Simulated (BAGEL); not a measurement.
**RI-MP2/x2c-SVPall (DKH2, density fitting with svp-jkfit) run of C2HClN− (SMILES N#C[CH-]Cl)**

What is the energy change on altering one bond length of C2HClN− at RI-MP2/x2c-SVPall (DKH2, density fitting with svp-jkfit)? 

The results are computed with BAGEL 1.2.2.

4 further runs of the same task are left out: 3 that didn't finish, 1 set aside as unsound or not needed.

### Step 1. The system as given

The species is C2HClN− (5 atoms), meant as a singlet with charge -1. SMILES: `N#C[CH-]Cl`. The shape is that of a GFN2-xTB optimisation.

Bond lengths: N1–C2 1.171 Å, C2–C3 1.364 Å, C3–Cl4 1.814 Å, C3–H5 1.089 Å. Angles: N1–C2–C3 168.9°, C2–C3–Cl4 113.9°, C2–C3–H5 117.2°, Cl4–C3–H5 107.7°.

### Step 2. A single-point energy at RI-MP2/x2c-SVPall (DKH2, density fitting with svp-jkfit)

File mp2.json:

```json
{ "bagel": [

{
  "title": "molecule",
  "basis": "x2c-svpall.json",
  "df_basis": "svp-jkfit",
  "angstrom": false,
  "dkh": true,
  "geometry": [
    { "atom": "N", "xyz": [     1.62429519,    -0.40823753,     3.45375795 ] },
    { "atom": "C", "xyz": [     0.76188088,    -0.25639804,     1.42252913 ] },
    { "atom": "C", "xyz": [     0.18991748,     0.13634374,    -1.05917260 ] },
    { "atom": "Cl", "xyz": [    -2.60931494,     2.05311185,    -1.55356274 ] },
    { "atom": "H", "xyz": [     0.03322139,    -1.52482001,    -2.26355175 ] }
  ]
},

{ "title": "hf", "charge": -1, "thresh": 1.0e-7 },

{ "title": "mp2", "charge": -1, "ncore": 8 }

]}
```

The basis set x2c-SVPall is read from a file made from the Basis Set Exchange's data (not shown).

Launch:

```console
$ BAGEL_NUM_THREADS=1 BAGEL mp2.json > mp2.out
```

Output:

```text
* using 1 threads per process

  ===============================================================
  ===============================================================

  *** Geometry ***

  { "atom" : "N", "xyz" : [      1.624295,     -0.408238,      3.453758 ] },
  { "atom" : "C", "xyz" : [      0.761881,     -0.256398,      1.422529 ] },
  { "atom" : "C", "xyz" : [      0.189917,      0.136344,     -1.059173 ] },
  { "atom" : "Cl", "xyz" : [     -2.609315,      2.053112,     -1.553563 ] },
  { "atom" : "H", "xyz" : [      0.033221,     -1.524820,     -2.263552 ] },

  Number of auxiliary basis functions:      373

  Since a DF basis is specified, we compute 2- and 3-index integrals:
    o Being stored without compression. Storage requirement is 0.013 GB

  Number of basis functions:       65
  Number of electrons      :       37

    * METHOD: MOLECULE                             0.11

  *** RHF ***

  === Nuclear Repulsion ===
   118.0502409895

      * DIIS with orbital gradients will be used.

  === RHF iteration (x2c-svpall.json) ===
      0       -591.27118256          0.01719155           0.03
      1       -591.36542597          0.01349297           0.03
      2       -591.41708087          0.00261113           0.03
      3       -591.41977578          0.00115471           0.03
      4       -591.42037529          0.00023355           0.03
      5       -591.42043325          0.00010747           0.03
      6       -591.42044636          0.00005142           0.03
      7       -591.42044948          0.00002036           0.04
      8       -591.42045019          0.00001200           0.04
      9       -591.42045039          0.00000598           0.03
     10       -591.42045042          0.00000277           0.03
     11       -591.42045043          0.00000122           0.03
     12       -591.42045043          0.00000062           0.03
     13       -591.42045043          0.00000034           0.03
     14       -591.42045043          0.00000014           0.03
     15       -591.42045043          0.00000008           0.03
    * SCF iteration converged.

    * Permanent dipole moment:
           (    1.094713,    -0.056873,     0.996043) a.u.

    * METHOD: HF                                   0.65

  *** RHF ***

  === Nuclear Repulsion ===
   118.0502409895

      * DIIS with orbital gradients will be used.

  === RHF iteration (x2c-svpall.json) ===
      0       -591.42045043          0.00000006           0.03
      1       -591.42045043          0.00000005           0.03
      2       -591.42045043          0.00000002           0.03
      3       -591.42045043          0.00000001           0.03
    * SCF iteration converged.

    * Permanent dipole moment:
           (    1.094716,    -0.056875,     0.996045) a.u.

  === DF-MP2 calculation ===

    * freezing 8 orbitals
    * 3-index integral transformation done
    * assembly done

      MP2 correlation energy:   -0.5467578461      0.01

      MP2 total energy:       -591.9672082798

    * METHOD: MP2                                  0.20

  ===============================================================
```

Run time: 1.3 s. Hardware: 1 thread of AMD EPYC 7R13 (Zen 3), shared host; peak memory 0.14 GiB.

### Step 3. The distorted shape, same level

File mp2.json:

```json
{ "bagel": [

{
  "title": "molecule",
  "basis": "x2c-svpall.json",
  "df_basis": "svp-jkfit",
  "dkh": "true",
  "geometry": [
    { "atom": "N", "xyz": [     1.68149909,    -0.44751738,     3.70196403 ] },
    { "atom": "C", "xyz": [     0.81908478,    -0.29567789,     1.67073521 ] },
    { "atom": "C", "xyz": [     0.18991748,     0.13634374,    -1.05917260 ] },
    { "atom": "Cl", "xyz": [    -2.60931494,     2.05311185,    -1.55356274 ] },
    { "atom": "H", "xyz": [     0.03322139,    -1.52482001,    -2.26355175 ] }
  ]
},

{
  "title": "hf",
  "charge": -1,
  "thresh": 1.0e-7
},

{
  "title": "mp2",
  "charge": -1,
  "ncore": 8
}

]}
```

The basis set x2c-SVPall is read from a file made from the Basis Set Exchange's data (not shown).

Launch:

```console
$ BAGEL_NUM_THREADS=1 BAGEL mp2.json > mp2.out
```

Output:

```text
* using 1 threads per process

  ===============================================================
  ===============================================================

  *** Geometry ***

  { "atom" : "N", "xyz" : [      1.681499,     -0.447517,      3.701964 ] },
  { "atom" : "C", "xyz" : [      0.819085,     -0.295678,      1.670735 ] },
  { "atom" : "C", "xyz" : [      0.189917,      0.136344,     -1.059173 ] },
  { "atom" : "Cl", "xyz" : [     -2.609315,      2.053112,     -1.553563 ] },
  { "atom" : "H", "xyz" : [      0.033221,     -1.524820,     -2.263552 ] },

  Number of auxiliary basis functions:      373

  Since a DF basis is specified, we compute 2- and 3-index integrals:
    o Being stored without compression. Storage requirement is 0.013 GB

  Number of basis functions:       65
  Number of electrons      :       37

    * METHOD: MOLECULE                             0.11

  *** RHF ***

  === Nuclear Repulsion ===
   114.8835660150

      * DIIS with orbital gradients will be used.

  === RHF iteration (x2c-svpall.json) ===
      0       -591.27193909          0.01722042           0.03
      1       -591.35750777          0.01396706           0.04
      2       -591.41252730          0.00249023           0.03
      3       -591.41538057          0.00101271           0.03
      4       -591.41594690          0.00024038           0.02
      5       -591.41601502          0.00011513           0.02
      6       -591.41602962          0.00005318           0.02
      7       -591.41603316          0.00001926           0.02
      8       -591.41603375          0.00001213           0.02
      9       -591.41603390          0.00000674           0.03
     10       -591.41603396          0.00000286           0.03
     11       -591.41603397          0.00000121           0.03
     12       -591.41603397          0.00000063           0.03
     13       -591.41603398          0.00000030           0.03
     14       -591.41603398          0.00000014           0.03
     15       -591.41603398          0.00000010           0.03
    * SCF iteration converged.

    * Permanent dipole moment:
           (    1.079550,    -0.032847,     0.887284) a.u.

    * METHOD: HF                                   0.57

  *** RHF ***

  === Nuclear Repulsion ===
   114.8835660150

      * DIIS with orbital gradients will be used.

  === RHF iteration (x2c-svpall.json) ===
      0       -591.41603398          0.00000007           0.03
      1       -591.41603398          0.00000006           0.03
      2       -591.41603398          0.00000002           0.02
      3       -591.41603398          0.00000000           0.02
    * SCF iteration converged.

    * Permanent dipole moment:
           (    1.079549,    -0.032846,     0.887286) a.u.

  === DF-MP2 calculation ===

    * freezing 8 orbitals
    * 3-index integral transformation done
    * assembly done

      MP2 correlation energy:   -0.5471819423      0.01

      MP2 total energy:       -591.9632159174

    * METHOD: MP2                                  0.18

  ===============================================================
```

Wall time 1.2 s (1 thread of AMD EPYC 7R13 (Zen 3), shared host); peak memory 0.14 GiB.

### Step 4. What came out

Level: RI-MP2/x2c-SVPall (DKH2, density fitting with svp-jkfit), 8 core orbitals frozen.

| quantity | value |
| --- | --- |
| first shape: total energy | -591.96721 Eh |
| first shape: correlation energy (8 core orbitals frozen) | -546.8 mEh |
| distorted shape: total energy | -591.96322 Eh |
| distorted shape: correlation energy (8 core orbitals frozen) | -547.2 mEh |
| energy change with the C2–C3 bond stretched from 1.364 to 1.500 Å | 0.109 eV |

In words: With the C2–C3 bond stretched from 1.364 to 1.500 Å the energy rises by 0.11 eV (2.5 kcal/mol). The first shape isn't relaxed at this level, so the change isn't measured from a minimum.
